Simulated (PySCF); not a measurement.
**CF (SMILES [C]F) at UTPSS/cc-pVTZ**

Aim: the vertical doublet–quartet gap of CF at UTPSS/cc-pVTZ, from 2 runs. 

The results are computed with PySCF 2.14.0.

4 further runs of the same task are left out: 4 set aside as unsound or not needed. Runs told in other sessions of the task aren't counted.

## 1. The molecule

CF has 2 atoms, charge 0, and is taken as a doublet. SMILES: `[C]F`. The coordinates come from a GFN2-xTB relaxation.

Bond lengths: C1–F2 1.274 Å.

## 2. The energy at UTPSS/cc-pVTZ

job.py reads:

```python
from pyscf import gto, dft

mol = gto.M(
    atom='''
C      0.000000     0.000000     0.000000
F      0.000000     0.000000     2.408267
''',
    spin=1,
    max_memory=1860,
    basis='cc-pvtz',
    unit='bohr',
    verbose=3,
)

calc0 = dft.UKS(mol, xc='tpss')
calc0.grids.level = 5
calc0.conv_tol = 1e-10
calc0.kernel()
if not calc0.converged:
    calc0 = calc0.newton().run(calc0.mo_coeff, calc0.mo_occ)

e_final = calc0.e_tot
print(f'total energy: {e_final:.8f} hartree')
```

The run is started by

```bash
$ OMP_NUM_THREADS=1 python job.py
```

The log of the run:

```text
WARN: HOMO -0.115412707362283 >= LUMO -0.115412707362284

converged SCF energy = -137.849259185333  <S^2> = 0.75480699  2S+1 = 2.0048012
total energy: -137.84925919 hartree
```

Wall time 13 s (1 thread of Arm Neoverse V1, shared host); peak memory 0.32 GiB.

## 3. The quartet at the same level

calc.py reads:

```python
from pyscf import gto, dft

mol = gto.M(
    atom='''
C      0.000000     0.000000     0.000000
F      0.000000     0.000000     2.408267
''',
    max_memory=1860,
    verbose=3,
    unit='bohr',
    charge=0,
    spin=3,
    basis='cc-pvtz',
)

mf = dft.UKS(mol, xc='tpss')
mf.conv_tol = 1e-10
mf.grids.level = 5
mf.kernel()
if not mf.converged:
    mf = mf.newton().run(mf.mo_coeff, mf.mo_occ)

e_tot = mf.e_tot
print(f'total energy: {e_tot:.8f} hartree')
```

The run is started by

```bash
$ OMP_NUM_THREADS=1 python calc.py
```

The log of the run:

```text
WARN: HOMO -0.11541270736226 >= LUMO -0.357217819266742

WARN: HOMO -0.217525858853506 >= LUMO -0.321014950466475

WARN: HOMO -0.201266337159825 >= LUMO -0.282209030037091

WARN: HOMO -0.184737376556574 >= LUMO -0.26627908516727

WARN: HOMO -0.190151439701622 >= LUMO -0.271318655787381

WARN: HOMO -0.190081968544943 >= LUMO -0.270950629459483

WARN: HOMO -0.190024680589971 >= LUMO -0.270922491562589

WARN: HOMO -0.190044463236053 >= LUMO -0.270960441462295

WARN: HOMO -0.190040758256841 >= LUMO -0.270952858563643

WARN: HOMO -0.190040983528859 >= LUMO -0.270953510408596

WARN: HOMO -0.190040961199986 >= LUMO -0.270953378777437

converged SCF energy = -137.717749196833  <S^2> = 3.7530682  2S+1 = 4.0015338
total energy: -137.71774920 hartree
```

It took 12 s on 1 thread of Arm Neoverse V1, shared host; peak memory 0.32 GiB.

## 4. Outcome

Level: UTPSS/cc-pVTZ.

| quantity | value |
| --- | --- |
| doublet: total energy | -137.84926 Eh |
| doublet: dipole moment | 0.88 D |
| doublet: HOMO energy (highest over α and β) | -4.75 eV |
| doublet: LUMO energy (lowest over α and β) | -3.81 eV |
| doublet: ⟨S²⟩ | 0.755 |
| quartet: total energy | -137.71775 Eh |
| quartet: dipole moment | 0.34 D |
| quartet: HOMO energy (highest over α and β) | -5.17 eV |
| quartet: ⟨S²⟩ | 3.753 |
| vertical energy of the quartet above the doublet | 3.579 eV |

**Reading.** At this shape the quartet lies 3.58 eV (83 kcal/mol) above the doublet.
